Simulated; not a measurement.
**Molecular dynamics of C₃H₅ClN₂**

input.yaml

```yaml
crystal:
  periodic: [false, false, false]
  atoms:
    - { symbol: Cl, position_ang: [-0.163583, -0.890628, -3.590486] }
    - { symbol: H, position_ang: [-0.155577, -0.59751, -2.253667] }
    - { symbol: C, position_ang: [-0.850845, -0.648725, 0.348407] }
    - { symbol: C, position_ang: [-0.431004, -0.0572, 1.507131] }
    - { symbol: "N", position_ang: [0.613576, 0.756493, 1.141586] }
    - { symbol: C, position_ang: [0.788428, 0.634559, -0.193061] }
    - { symbol: "N", position_ang: [-0.083616, -0.208202, -0.696699] }
    - { symbol: H, position_ang: [-1.651088, -1.358999, 0.199376] }
    - { symbol: H, position_ang: [-0.768579, -0.137099, 2.528958] }
    - { symbol: H, position_ang: [1.155424, 1.341446, 1.758768] }
    - { symbol: H, position_ang: [1.546863, 1.165864, -0.750313] }
basis:
  gaussian: { orbitals: "6-31G*" }
hamiltonian:
  xc: pbe0
  dispersion: d4
md:
  timestep: 0.5
  n_steps: 500
  ensemble: nvt_langevin
  temperature: 200.0
  initial_velocities: maxwell_boltzmann
  seed: 823723
  friction: 0.5
```

Run as:

```bash
$ dft run input.yaml --threads 2 --pin off --max-ram 3072MiB --backend cpu --events-out ev --progress --plain --runs-dir out
```

It starts from a relaxed structure.

Output, in part (step lines, the closing report, with atoms numbered from 0):

```
md step     0: t =     0.00 fs  T =   181.8 K  F+E_penalty+E_count = -18683.60498018 eV  E_kin = 0.258520 eV  (27 SCF iters)
md step     1: t =     0.50 fs  T =   192.7 K  F+E_penalty+E_count = -18683.60123395 eV  E_kin = 0.274057 eV  (31 SCF iters)
md step     2: t =     1.00 fs  T =   224.3 K  F+E_penalty+E_count = -18683.58734884 eV  E_kin = 0.318943 eV  (31 SCF iters)
md step     3: t =     1.50 fs  T =   227.6 K  F+E_penalty+E_count = -18683.56122125 eV  E_kin = 0.323681 eV  (31 SCF iters)
md step     4: t =     2.00 fs  T =   170.0 K  F+E_penalty+E_count = -18683.53428591 eV  E_kin = 0.241738 eV  (31 SCF iters)
md step     5: t =     2.50 fs  T =   161.3 K  F+E_penalty+E_count = -18683.52078704 eV  E_kin = 0.229359 eV  (31 SCF iters)
md step     6: t =     3.00 fs  T =   206.0 K  F+E_penalty+E_count = -18683.50445662 eV  E_kin = 0.292927 eV  (31 SCF iters)
md step     7: t =     3.50 fs  T =   172.3 K  F+E_penalty+E_count = -18683.48670219 eV  E_kin = 0.244928 eV  (31 SCF iters)
[... lines left out ...]
md step   497: t =   248.50 fs  T =   208.6 K  F+E_penalty+E_count = -18683.44894142 eV  E_kin = 0.296580 eV  (31 SCF iters)
md step   498: t =   249.00 fs  T =   177.6 K  F+E_penalty+E_count = -18683.45500269 eV  E_kin = 0.252460 eV  (31 SCF iters)
md step   499: t =   249.50 fs  T =   123.3 K  F+E_penalty+E_count = -18683.45159147 eV  E_kin = 0.175384 eV  (31 SCF iters)
md step   500: t =   250.00 fs  T =   142.9 K  F+E_penalty+E_count = -18683.44399874 eV  E_kin = 0.203125 eV  (28 SCF iters)
Total energy: -18683.44402023 eV, -686.6039036503 hartree
Atom 0 at    -0.119530    -0.859189    -3.523516 Å, force    -0.076777     0.038148     0.254501 eV/Å
Atom 1 at    -0.209329    -0.587818    -2.153735 Å, force     0.163935     0.001510    -0.218483 eV/Å
Atom 2 at    -0.910261    -0.668604     0.377455 Å, force     0.921441     0.168054    -0.291485 eV/Å
Atom 3 at    -0.497794    -0.119521     1.537232 Å, force     1.556748     1.446591     0.135414 eV/Å
Atom 4 at     0.575445     0.726126     1.163637 Å, force    -1.284369    -0.406404     1.733197 eV/Å
Atom 5 at     0.720413     0.638223    -0.156887 Å, force     0.286363     0.079938     0.004905 eV/Å
Atom 6 at    -0.125855    -0.213286    -0.645609 Å, force    -0.729454    -0.463296    -0.919209 eV/Å
Atom 7 at    -1.602649    -1.425998     0.177655 Å, force    -1.173407    -0.910138    -0.078852 eV/Å
Atom 8 at    -0.751520    -0.163398     2.579670 Å, force    -0.343900    -0.256412     0.112573 eV/Å
Atom 9 at     0.995724     1.366807     1.828127 Å, force     0.199554    -0.086415    -0.440338 eV/Å
Atom 10 at     1.449935     1.161041    -0.728508 Å, force     0.479867     0.388425    -0.292224 eV/Å
Dipole moment:     0.235771     0.601757     1.672827 e Å
```

The steps, from the saved trajectory:

| time (fs) | T (K) | potential energy less start (eV) |
| --- | --- | --- |
| 0.0 | 182 | 0.000 |
| 8.0 | 234 | 0.123 |
| 16.0 | 175 | 0.206 |
| 24.0 | 81 | 0.247 |
| 32.0 | 162 | 0.279 |
| 40.0 | 187 | 0.198 |
| 48.0 | 220 | 0.184 |
| 56.0 | 143 | 0.196 |
| 64.0 | 197 | 0.187 |
| 72.0 | 253 | 0.162 |
| 80.0 | 179 | 0.125 |
| 88.0 | 171 | 0.135 |
| 96.0 | 171 | 0.235 |
| 104.0 | 213 | 0.104 |
| 112.0 | 239 | 0.125 |
| 120.0 | 208 | 0.154 |
| 128.0 | 184 | 0.240 |
| 136.0 | 122 | 0.258 |
| 144.0 | 278 | 0.228 |
| 152.0 | 181 | 0.212 |
| 160.0 | 172 | 0.308 |
| 168.0 | 170 | 0.217 |
| 176.0 | 198 | 0.191 |
| 184.0 | 153 | 0.180 |
| 192.0 | 214 | 0.195 |
| 200.0 | 298 | 0.177 |
| 208.0 | 193 | 0.300 |
| 216.0 | 217 | 0.221 |
| 224.0 | 210 | 0.172 |
| 232.0 | 129 | 0.239 |
| 240.0 | 261 | 0.194 |
| 248.0 | 221 | 0.169 |

The run went to its last step. A run of 0.25 ps of so small a system gives no equilibrium averages. The friction is so strong that the motion is overdamped, so the time scale means little.

The same pairs are bonded in the first frame and the last. Pairs count as bonded within 1.25 times the sum of covalent radii (0.12 Å more for H–H).

Last frame:

```xyz
11
Properties=species:S:1:pos:R:3
Cl -0.119 -0.859 -3.523
H -0.209 -0.588 -2.154
C -0.910 -0.669 0.378
C -0.498 -0.119 1.537
N 0.575 0.726 1.164
C 0.720 0.638 -0.157
N -0.126 -0.213 -0.646
H -1.603 -1.426 0.178
H -0.751 -0.163 2.580
H 0.996 1.367 1.828
H 1.450 1.161 -0.729
```

The run took 43 min on 2 threads of Arm Neoverse N1 (shared host), peak memory 0.23 GiB.
